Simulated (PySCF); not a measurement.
C4H6NO (doublet state).
Z-matrix (Å and degrees, GFN2-xTB geometry), rows numbered from 1:
```
O 
C   1  1.2139
C   2  1.5219  1  128.47
C   3  1.5355  2  105.51  1   179.99
C   4  1.4869  3  103.65  2     0.13
N   5  1.3614  4  109.78  3    -0.17
H   3  1.0901  2  109.17  1   -58.62
H   3  1.0901  2  109.16  1    58.56
H   4  1.0956  3  111.93  2  -120.19
H   4  1.0956  3  111.91  2   120.45
H   5  1.0685  4  127.63  3  -179.44
H   6  1.0094  2  121.94  1     0.00
```

The hyperfine couplings belong to this conformer and change with its torsions.

Identity: `O=C1CC[CH]N1` [radical].

Level of theory: PySCF 2.14.0, UKS B3LYP, pcH-1 on C H N O, non-relativistic, mean-field spin-orbit, GIAO. Geometry: GFN2-xTB; no solvent, vibrations or thermal averaging. Couplings are sensitive to structure, and on GFN2-xTB geometries they can be far from those on DFT ones. Stability of the SCF solution: not tested.

Problem. Predict the first-order ENDOR lines of H9/H10, H11, H12 and H7/H8 under fast tumbling at B = 340.6 mT (X band).

Solution. For S = 1/2 in fast tumbling each set of equivalent nuclei gives two lines, ν± = |νn ± a/2| to first order, with νn = g_N μN B/h and μN/h = 7.62259 MHz/T.

```
nuclei  isotope     g_N  νn (MHz)  a_iso (MHz)  lower line (MHz)  upper line (MHz)
H9/H10       1H  5.5857     14.50        91.99             31.49             60.50
   H11       1H  5.5857     14.50       -61.89             16.44             45.45
   H12       1H  5.5857     14.50        -9.00             10.00             19.00
 H7/H8       1H  5.5857     14.50         6.98             11.01             17.99
```

Problem. Which pairs are centred on the nuclear Larmor frequency, and which on half the coupling?

Solution. Centred on νn, since |a| < 2νn: H12 and H7/H8. Centred on |a|/2 and split by 2νn: H9/H10 and H11.

Problem. At what field would the lower line of H9/H10 fall to zero frequency?

Solution. Where νn = |a|/2, that is B = 45.99 MHz/(5.5857 × 7.62259 MHz/T) = 1080 mT, as far as first order holds there.

Couplings of abundant isotopes left out: N6 (-2.0 MHz).

Class means assume fast exchange of nuclei equivalent by connectivity; if that motion is slow, each nucleus keeps its own coupling.

Cost: the PySCF run behind this (12 atoms in its input) took 27 s of wall time on one thread of Arm Neoverse V2, with a peak memory of 0.83 GiB. The host was shared, so the time is rough.
